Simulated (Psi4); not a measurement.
# M06-2X/def2-SVP run of C3H8S (1-propanethiol), part 2 of 2

Psi4 1.11.

## Step 3: The triplet: a single-point energy at UM06-2X/def2-SVP

The input, calc.py:

```python
import psi4

psi4.set_memory('1600 MB')
psi4.set_num_threads(1)
psi4.set_output_file('psi4.out', False)

geom = psi4.geometry("""
0 3
C     -1.283300    -0.379200    -0.272800
C      0.045200    -0.724800     0.373600
C      1.180600     0.206600    -0.015700
S      1.010700     1.918500     0.559900
H     -1.199600    -0.359800    -1.363700
H     -1.640700     0.599300     0.056300
H     -2.049500    -1.112000    -0.012100
H      0.337600    -1.742000     0.086700
H     -0.058900    -0.723300     1.462800
H      2.117600    -0.129200     0.434600
H      1.332400     0.212800    -1.097800
H      0.025600     2.287900    -0.272500
symmetry c1
no_reorient
no_com
""")

options = {'basis': 'def2-SVP', 'reference': 'uks', 'puream': True, 'e_convergence': 1e-09, 'd_convergence': 1e-08, 'scf_type': 'pk', 'dft_radial_points': 99, 'dft_spherical_points': 590, 'maxiter': 200}
psi4.set_options(options)

e = psi4.energy('m06-2x', molecule=geom)
print(f'm06-2x energy: {e:.10f} Eh')
```

Command:

```bash
$ python calc.py
```

psi4.out:

```text
Psi4 1.11 release

   => Loading Basis Set <=

    Name: DEF2-SVP
    Role: ORBITAL
    Keyword: BASIS

         ---------------------------------------------------------
                                   SCF
                              UKS Reference
                        1 Threads,   1525 MiB Core
         ---------------------------------------------------------

  ==> Geometry <==

    Molecular point group: c1
    Full point group: C1

    Geometry (in Angstrom), charge = 0, multiplicity = 3:

       Center              X                  Y                   Z               Mass
    ------------   -----------------  -----------------  -----------------  -----------------
         C           -1.283300000000    -0.379200000000    -0.272800000000    12.000000000000
         C            0.045200000000    -0.724800000000     0.373600000000    12.000000000000
         C            1.180600000000     0.206600000000    -0.015700000000    12.000000000000
         S            1.010700000000     1.918500000000     0.559900000000    31.972071174400
         H           -1.199600000000    -0.359800000000    -1.363700000000     1.007825032230
         H           -1.640700000000     0.599300000000     0.056300000000     1.007825032230
         H           -2.049500000000    -1.112000000000    -0.012100000000     1.007825032230
         H            0.337600000000    -1.742000000000     0.086700000000     1.007825032230
         H           -0.058900000000    -0.723300000000     1.462800000000     1.007825032230
         H            2.117600000000    -0.129200000000     0.434600000000     1.007825032230
         H            1.332400000000     0.212800000000    -1.097800000000     1.007825032230
         H            0.025600000000     2.287900000000    -0.272500000000     1.007825032230

  Running in c1 symmetry.

  Rotational constants: A =      0.38454  B =      0.08231  C =      0.07351 [cm^-1]
  Rotational constants: A =  11528.21384  B =   2467.45442  C =   2203.71352 [MHz]
  Nuclear repulsion =  167.166507708797212

  Charge       = 0
  Multiplicity = 3
  Electrons    = 42
  Nalpha       = 22
  Nbeta        = 20

  ==> Algorithm <==

  SCF Algorithm Type is PK.
  DIIS enabled.
  MOM disabled.
  Fractional occupation disabled.
  Guess Type is SAD.
  Energy threshold   = 1.00e-09
  Density threshold  = 1.00e-08
  Integral threshold = 1.00e-12

  ==> Primary Basis <==

  Basis Set: DEF2-SVP
    Blend: DEF2-SVP
    Number of shells: 50
    Number of basis functions: 100
    Number of Cartesian functions: 104
    Spherical Harmonics?: true
    Max angular momentum: 2

  ==> DFT Potential <==

   => LibXC <=

    Version 7.1.2

   => Composite Functional: M06-2X <=

    Deriv               =              1
    GGA                 =           TRUE
    Meta                =           TRUE

    Exchange Hybrid     =           TRUE
    MP2 Hybrid          =          FALSE

   => Exchange Functionals <=

    1.0000   XC_HYB_MGGA_X_M06_2X

   => Exact (HF) Exchange <=

    0.5400               HF

   => Correlation Functionals <=

    1.0000   XC_MGGA_C_M06_2X

   => LibXC Density Thresholds  <==

    XC_MGGA_C_M06_2X:  1.00E-12
    XC_HYB_MGGA_X_M06_2X:  1.00E-15

   => Molecular Quadrature <=

    Radial Scheme          =       TREUTLER
    Pruning Scheme         =           NONE
    Nuclear Scheme         =       TREUTLER

    Blocking Scheme        =         OCTREE
    BS radius alpha        =              1
    Pruning alpha          =              1
    Radial Points          =             99
    Spherical Points       =            590
    Total Points           =         653149
    Total Blocks           =           4627
    Max Points             =            256
    Max Functions          =             99
    Weights Tolerance      =       1.00E-15

  ==> Integral Setup <==

  Using in-core PK algorithm.
   Calculation information:
      Number of atoms:                  12
      Number of AO shells:              50
      Number of primitives:             94
      Number of atomic orbitals:       104
      Number of basis functions:       100

      Integral cutoff                 1.00e-12
      Number of threads:                 1

  Performing in-core PK
  Using 25507550 doubles for integral storage.
  We computed 773338 shell quartets total.
  Whereas there are 813450 unique shell quartets.

  ==> DiskJK: Disk-Based J/K Matrices <==

    J tasked:                  Yes
    K tasked:                  Yes
    wK tasked:                  No
    Memory [MiB]:              762
    Schwarz Cutoff:          1E-12

  Cached 9.1% of DFT collocation blocks in 0.352 [GiB].

  Minimum eigenvalue in the overlap matrix is 2.7483194727E-03.
  Reciprocal condition number of the overlap matrix is 4.3344269127E-04.
    Using symmetric orthogonalization.

  ==> Pre-Iterations <==

  SCF Guess: Superposition of Atomic Densities via on-the-fly atomic UHF (no occupation information).

   -------------------------
    Irrep   Nso     Nmo
   -------------------------
     A        100     100
   -------------------------
    Total     100     100
   -------------------------

  ==> Iterations <==

                        Total Energy        Delta E     RMS |[F,P]|

   @UKS iter SAD:  -516.67414744364123   -5.16674e+02   0.00000e+00
   @UKS iter   1:  -516.50976575963932    1.64382e-01   7.08943e-03 DIIS/ADIIS
   @UKS iter   2:  -516.44661977613737    6.31460e-02   7.94258e-03 DIIS/ADIIS
   @UKS iter   3:  -516.79833639490403   -3.51717e-01   8.53136e-04 DIIS/ADIIS
   @UKS iter   4:  -516.80388895550766   -5.55256e-03   4.06514e-04 DIIS/ADIIS
   @UKS iter   5:  -516.80608499250241   -2.19604e-03   1.55047e-04 DIIS/ADIIS
   @UKS iter   6:  -516.80746688964621   -1.38190e-03   1.49855e-04 DIIS/ADIIS
   @UKS iter   7:  -516.80858632802699   -1.11944e-03   1.16477e-04 DIIS/ADIIS
   @UKS iter   8:  -516.81014029929577   -1.55397e-03   7.53199e-05 DIIS
   @UKS iter   9:  -516.81056581183566   -4.25513e-04   3.22094e-05 DIIS
   @UKS iter  10:  -516.81067070095810   -1.04889e-04   1.44335e-05 DIIS
   @UKS iter  11:  -516.81068510257592   -1.44016e-05   4.33897e-06 DIIS
   @UKS iter  12:  -516.81068551018200   -4.07606e-07   1.13517e-06 DIIS
   @UKS iter  13:  -516.81068556122034   -5.10383e-08   4.17113e-07 DIIS
   @UKS iter  14:  -516.81068556628225   -5.06191e-09   2.18642e-07 DIIS
   @UKS iter  15:  -516.81068556775028   -1.46804e-09   1.21420e-07 DIIS
   @UKS iter  16:  -516.81068556819321   -4.42924e-10   7.64208e-08 DIIS
   @UKS iter  17:  -516.81068556839568   -2.02476e-10   4.58544e-08 DIIS
   @UKS iter  18:  -516.81068556845185   -5.61613e-11   1.40026e-08 DIIS
   @UKS iter  19:  -516.81068556846196   -1.01181e-11   5.93751e-09 DIIS
  Energy and wave function converged.

  ==> Post-Iterations <==

   Electrons on quadrature grid:
      Nalpha   =   21.9999998477 ; deviation = -1.523e-07
      Nbeta    =   20.0000015793 ; deviation = 1.579e-06
      Ntotal   =   42.0000014270 ; deviation = 1.427e-06

   @Spin Contamination Metric:   4.251813561E-03
   @S^2 Expected:                2.000000000E+00
   @S^2 Observed:                2.004251814E+00
   @S   Expected:                1.000000000E+00
   @S   Observed:                1.000000000E+00

    Orbital Energies [Eh]
    ---------------------

    Alpha Occupied:

       1A    -89.961002     2A    -10.578310     3A    -10.567106
       4A    -10.542178     5A     -8.318342     6A     -6.251110
       7A     -6.239859     8A     -6.236376     9A     -0.932754
      10A     -0.851412    11A     -0.758213    12A     -0.666812
      13A     -0.560892    14A     -0.538226    15A     -0.491997
      16A     -0.488369    17A     -0.437588    18A     -0.421965
      19A     -0.410757    20A     -0.401398    21A     -0.372556
      22A     -0.078099

    Alpha Virtual:

      23A      0.079494    24A      0.101907    25A      0.136130
      26A      0.144310    27A      0.170748    28A      0.176221
      29A      0.188078    30A      0.198016    31A      0.237246
      32A      0.276063    33A      0.374486    34A      0.401178
      35A      0.440570    36A      0.451082    37A      0.475653
      38A      0.484106    39A      0.515618    40A      0.590244
      41A      0.624749    42A      0.642812    43A      0.657170
      44A      0.667590    45A      0.683152    46A      0.693551
      47A      0.703196    48A      0.728942    49A      0.738220
      50A      0.748040    51A      0.755472    52A      0.761101
      53A      0.765160    54A      0.785727    55A      0.801113
      56A      0.866330    57A      0.901019    58A      1.032357
      59A      1.038083    60A      1.060524    61A      1.138520
      62A      1.224542    63A      1.258149    64A      1.346309
      65A      1.420208    66A      1.542230    67A      1.587561
      68A      1.599176    69A      1.613319    70A      1.678890
      71A      1.774317    72A      1.777810    73A      1.811804
      74A      1.817355    75A      1.845199    76A      1.872118
      77A      1.874975    78A      1.887508    79A      1.906083
      80A      1.930553    81A      1.983708    82A      2.024538
      83A      2.092751    84A      2.169982    85A      2.214097
      86A      2.254178    87A      2.328044    88A      2.373604
      89A      2.422040    90A      2.471612    91A      2.567169
      92A      2.586768    93A      2.619074    94A      2.743422
      95A      2.850740    96A      2.926101    97A      2.938832
      98A      2.986575    99A      3.046140   100A      3.072589

    Beta Occupied:

       1A    -89.950070     2A    -10.575687     3A    -10.566549
       4A    -10.541845     5A     -8.314597     6A     -6.233600
       7A     -6.228694     8A     -6.227867     9A     -0.911439
      10A     -0.825533    11A     -0.739664    12A     -0.656185
      13A     -0.546628    14A     -0.528541    15A     -0.481595
      16A     -0.466857    17A     -0.423938    18A     -0.410995
      19A     -0.401035    20A     -0.380733

    Beta Virtual:

      21A     -0.131532    22A      0.063188    23A      0.093504
      24A      0.113705    25A      0.122048    26A      0.137116
      27A      0.163705    28A      0.174227    29A      0.182007
      30A      0.190002    31A      0.240276    32A      0.279649
      33A      0.394566    34A      0.411977    35A      0.445383
      36A      0.460228    37A      0.479249    38A      0.499638
      39A      0.522893    40A      0.615651    41A      0.646822
      42A      0.663454    43A      0.678997    44A      0.683984
      45A      0.688623    46A      0.693785    47A      0.702247
      48A      0.727320    49A      0.743496    50A      0.744680
      51A      0.761099    52A      0.766780    53A      0.775523
      54A      0.806012    55A      0.813721    56A      0.892168
      57A      0.920326    58A      1.042874    59A      1.051131
      60A      1.110852    61A      1.152628    62A      1.231105
      63A      1.263284    64A      1.349893    65A      1.421544
      66A      1.549193    67A      1.598058    68A      1.611697
      69A      1.642899    70A      1.693973    71A      1.776298
      72A      1.784562    73A      1.814226    74A      1.819370
      75A      1.846212    76A      1.875783    77A      1.878894
      78A      1.889632    79A      1.907400    80A      1.932978
      81A      1.985124    82A      2.027390    83A      2.094985
      84A      2.173145    85A      2.247049    86A      2.257071
      87A      2.332571    88A      2.376402    89A      2.423213
      90A      2.473323    91A      2.569072    92A      2.587980
      93A      2.620391    94A      2.746979    95A      2.853470
      96A      2.927407    97A      2.940515    98A      2.988880
      99A      3.049006   100A      3.074790

    Final Occupation by Irrep:
              A
    DOCC [    20 ]
    SOCC [     2 ]
    NA   [    22 ]
    NB   [    20 ]

  @UKS Final Energy:  -516.81068556846196

   => Energetics <=

    Nuclear Repulsion Energy =            167.1665077087972122
    One-Electron Energy =               -1039.0299394217590816
    Two-Electron Energy =                 376.4616573240060120
    DFT Exchange-Correlation Energy =     -21.4089111795060809
    Empirical Dispersion Energy =           0.0000000000000000
    VV10 Nonlocal Energy =                  0.0000000000000000
    Total Energy =                       -516.8106855684619632

  UHF NO Occupations:
  HONO-2 :   20  A 1.9987901
  HONO-1 :   21  A 1.0000000
  HONO-0 :   22  A 1.0000000
  LUNO+0 :   23  A 0.0012099
  LUNO+1 :   24  A 0.0004985
  LUNO+2 :   25  A 0.0001589
  LUNO+3 :   26  A 0.0001260

Computation Completed

Properties will be evaluated at   0.000000,   0.000000,   0.000000 [a0]

Properties computed using the SCF density matrix

 Multipole Moments:

 ------------------------------------------------------------------------------------
     Multipole            Electronic (a.u.)      Nuclear  (a.u.)        Total (a.u.)
 ------------------------------------------------------------------------------------

 L = 1.  Multiply by 2.5417464519 to convert [e a0] to [Debye]
 Dipole X            :        -27.4873144           27.7613996            0.2740852
 Dipole Y            :        -46.5887620           46.0059494           -0.5828125
 Dipole Z            :        -16.3944285           16.5602370            0.1658085
 Magnitude           :                                                    0.6650456

 ------------------------------------------------------------------------------------

	total time  =        120 seconds =       2.00 minutes
```

The script printed:

```text
m06-2x energy: -516.8106855685 Eh
```

Run time: 2 min. Hardware: 1 thread of Intel Xeon Platinum 8488C (Sapphire Rapids), shared host; peak memory 0.81 GiB.

## Step 4: Summary of results

What follows sums up all 2 parts.

Level: M06-2X/def2-SVP.

| quantity | value |
| --- | --- |
| singlet: total energy | -517.02473 Eh |
| singlet: dipole moment | 1.60 D |
| singlet: HOMO energy | -7.81 eV |
| singlet: LUMO energy | 2.00 eV |
| singlet: HOMO–LUMO gap | 9.81 eV |
| singlet: largest force on an atom | 0.282 eV/Å |
| triplet: total energy | -516.81069 Eh |
| triplet: dipole moment | 1.69 D |
| triplet: HOMO energy (highest over α and β) | -2.13 eV |
| triplet: ⟨S²⟩ | 2.004 |
| vertical energy of the triplet above the singlet | 5.824 eV |

In words: At this shape the triplet lies 5.82 eV (562 kJ/mol) above the singlet. The largest force (singlet) is 0.28 eV/Å: the shape isn't a stationary point for this species at this level.
